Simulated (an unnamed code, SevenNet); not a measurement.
# bcc Hf (high-temperature phase): equilibrium lattice constant a by level of theory

No measured value is used here.

```tsv
level (code)	value (Å)
SevenNet-l3i5	3.542
LDA (unnamed code)	3.446
PBE (unnamed code)	3.549
PBE-D4 (unnamed code)	3.531
r²SCAN+rVV10 (unnamed code)	(withheld)
```

### Question
Some entries are withheld; supply them.

### Answer

- r²SCAN+rVV10 (unnamed code), value (Å): 3.527

Density-functional levels without +SOC have no spin–orbit coupling. SevenNet-l3i5, LDA, PBE, PBE-D4, r²SCAN+rVV10: the relaxation could not lower the start's symmetry, so the cell can be a saddle point above a distorted one. LDA, PBE, PBE-D4, r²SCAN+rVV10: symmetry holds this phase in the static calculation, where it need not be a minimum. The unnamed code's density-functional and Hartree–Fock values are scalar-relativistic unless marked +SOC, with PAW data made under PBE.

Machine-learned potentials (SevenNet-l3i5) are trained on DFT data: a solid inside that data is no test of them.
